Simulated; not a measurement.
Input (PBE-QIDH/def2-TZVPD):

Input:
```yaml
crystal:
  periodic: [false, false, false]
  atoms:
    - {symbol: O, position_ang: [0.08242012, -0.65307308, -0.27251841]}
    - {symbol: C, position_ang: [0.05944358, 0.81611492, 0.02420122]}
    - {symbol: C, position_ang: [1.27962424, -1.22791635, 0.11217570]}
    - {symbol: C, position_ang: [-1.41575988, 1.14327758, 0.16617260]}
    - {symbol: H, position_ang: [0.38802558, 1.28228298, -0.93384472]}
    - {symbol: H, position_ang: [1.20119300, -2.32198246, -0.00706601]}
    - {symbol: H, position_ang: [2.13924714, -0.88864672, -0.50001802]}
    - {symbol: H, position_ang: [1.53362274, -0.98388112, 1.15823764]}
    - {symbol: H, position_ang: [-2.08405563, 0.76161145, -0.64762280]}
    - {symbol: H, position_ang: [-1.83735447, 0.75179719, 1.10337251]}
    - {symbol: H, position_ang: [-1.53988680, 2.23454646, 0.19179143]}
basis:
  gaussian:
    orbitals: def2-TZVPD
hamiltonian:
  xc: {name: PBE-QIDH}
total_charge: -1
magnetization: {spin_polarized: false}
correlation: {electrons: outside_noble_gas}
```

End of the output:

```
integrals: 0.40 GiB planned
1491 factors; integrals over basis functions are off by at most 8.4e-4 eV
mean field: 1.18 GiB planned
mean field evaluation 1: about -5255.0359 eV, gradient 2.5e1 eV
mean field evaluation 2: about -5255.0863 eV, gradient 2.5e1 eV
mean field evaluation 4: about -5256.8373 eV, gradient 3.7e0 eV
mean field evaluation 8: about -5256.8806 eV, gradient 1.3e-1 eV
mean field evaluation 16: about -5256.8808 eV, gradient 1.6e-4 eV
mean field -5256.88080046 eV, -193.1868061750 hartree, gradient 6.2e-6 eV, S^2 0.000000; 0 other end points of the search recorded, 0 dependent functions left out
4 core orbitals not correlated
reference -5256.88081721 eV, -193.1868067906 hartree; 13, 13 occupied and 197, 197 virtual orbitals, 1491 factors
second order -23.73699227 eV of doubles, -0.00000000 eV of singles
Total energy: -5264.79314796 eV, -193.4775795827 hartree
```
